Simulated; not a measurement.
Atom: magnesium atom, Mg, net charge 0, singlet state.

Basis-set convergence of Hartree-Fock and CCSD correlation energies (hartree) with the program. Cores are frozen in the correlated levels unless marked. Spin-orbit coupling is left out. Non-relativistic.

```
basis       functions       E(HF)  E(corr, CCSD)
----------  ---------  ----------  -------------
def2-SVP           18  -199.53481       -0.03195
def2-TZVPP         32  -199.60663       -0.03272
def2-QZVPP         63  -199.61449       -0.03380
```

Extrapolating the two largest sets (X = 3 and 4) as X^-3: E(corr) = (64·(-0.03380) - 27·(-0.03272))/37 = -0.0346 Eh, an estimate of the basis-set limit. The largest set recovers 97.7 % of it, the smallest 92.4 %.
